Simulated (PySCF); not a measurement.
## ethyl vinyl ether: calculation and literature

Mapped SMILES: `[CH2:1]=[CH:2][O:3][CH2:4][CH3:5]` (H(Xn): hydrogen on atom n). Ha(C1) is cis to O3; Hb(C1) is trans to O3.

Published estimates (parent shift plus substituent increments) and measurements: δ 13C C2 152.1; C1 86.2 ppm (estimated from measurements, as parent shift plus tabulated substituent increment; solution, not stated per compound (mostly CDCl3 or CCl4); Pretsch, Buehlmann, Badertscher, Structure Determination of Organic Compounds, 4th ed. (2009)).
δ 1H H(C4) 3.66; H(C5) 1.21 ppm (measured; solution, not stated per compound (mostly CDCl3 or CCl4); Pretsch, Buehlmann, Badertscher, Structure Determination of Organic Compounds, 4th ed. (2009)).

Relativity neglected, rapidly exchanging positions averaged, one conformer, no solvent model. Shieldings: GIAO B97-2/pcSseg-2; coordinates at the PBE0-D3(BJ)/def2-TZVP level; PySCF.

Question: What does the calculation give, and how does it compare?

Answer: 
Reference values: estimated from measurements, as parent shift plus tabulated substituent increment (solution, not stated per compound (mostly CDCl3 or CCl4); Pretsch, Buehlmann, Badertscher, Structure Determination of Organic Compounds, 4th ed. (2009)).
```csv
atoms,quantity,reference,computed,"computed, scaled"
C2,δ 13C,152.1,161.6,153.9
C1,δ 13C,86.2,86.6,81.5
```

Reference values: measured (solution, not stated per compound (mostly CDCl3 or CCl4); Pretsch, Buehlmann, Badertscher, Structure Determination of Organic Compounds, 4th ed. (2009)).
| atoms | quantity | reference | computed | computed, scaled |
| --- | --- | --- | --- | --- |
| H(C4) | δ 1H | 3.66 | 3.64 | 3.56 |
| H(C5) | δ 1H | 1.21 | 1.30 | 1.36 |

Computed shifts are σ(ref) − σ with the named reference compound (TMS for H and C) calculated as an isolated molecule at the same level. The measured values may be among those fitted. Expected solution values come from regression of measured δ (H and C: mostly CDCl3, vs TMS) on computed σ: 13C: δ = 176.90 − 0.966σ (rms 2.0 ppm, 686 shifts, 2.1 ppm with the 3 outliers that the fit left out); 1H: δ = 29.89 − 0.940σ (rms 0.14 ppm, 403 shifts, 0.16 ppm with the 5 outliers that the fit left out). Occasional misses reach two or three times the rms, and more in compound classes unlike the fitted ones.

Question: How far are the unscaled 13C shifts from the references?

Answer: Mean signed difference +4.95 ppm, mean absolute 4.95 ppm over 2 comparisons; the largest is +9.5 ppm at C2 (alkene carbon bearing oxygen).

Question: How far are the unscaled 1H shifts from the references?

Answer: Mean signed difference +0.04 ppm, mean absolute 0.06 ppm over 2 comparisons; the largest is +0.09 ppm at H(C5) (hydrogen on a methyl carbon).

Run time: the B97-2/pcSseg-2 NMR shielding run behind this (13 atoms in its input) took 75 s on 2 threads of Intel Xeon at 2.5 GHz, with a peak memory of 2 GiB. The host was shared with other jobs, which can slow a run.
